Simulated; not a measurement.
**ZnB: from a trial structure to a relaxed crystal**

Method: DFT PBE, scalar-relativistic, plane waves, PAW. Cutoff 420 eV, Γ-centred k mesh, Gaussian smearing, no spin polarisation in the final step.

The start puts ZnB on the rock salt structure type (Fm-3m, No. 225), with Zn in place of Na, B in place of Cl, at a guessed volume.

```
CELL_PARAMETERS angstrom
0.00000 2.18514 2.18514
2.18514 0.00000 2.18514
2.18514 2.18514 0.00000
ATOMIC_POSITIONS crystal
Zn 0.00000 0.00000 0.00000
B 0.50000 0.50000 0.50000
```

Cell and atoms relax at zero pressure; the relaxation can't lower the symmetry of the start. After a coarse first stage the cell is made exact in the group found at 0.06 Å.

Formation energies are uncorrected and refer to the elements' standard structures at the same level.

**Question.** Which crystal results?

**Answer.** It keeps Fm-3m (No. 225). The result has the rock salt structure. Conventional cell: a = 4.550 Å. Zn has 6 B at 2.28 Å; B is coordinated by 6 Zn at 2.28 Å.

```
Zn B
1.0
     0.00000    2.27503    2.27503
     2.27503    0.00000    2.27503
     2.27503    2.27503    0.00000
Zn B
1 1
Direct
  0.00000 0.00000 0.00000
  0.50000 0.50000 0.50000
```

**Question.** What are its volume, energy, density and gap?

**Answer.** The volume per atom is 11.78 Å³, the density is 5.37 g/cm³ and the energy over the elements is 1.16 eV/atom. The gap on the 20×20×20 mesh is 0 eV (a metal).

The final run used a 20×20×20 mesh on its 2-atom cell and 0.10 eV smearing. The k mesh leaves about 4 meV/atom of noise in metals. A structure relaxed within its symmetry needn't be a true minimum. The steps took about 23 core-seconds in all.

Cost: 3 runs of about 0.38 core-minutes in all, on Arm Neoverse V1 (shared hosts).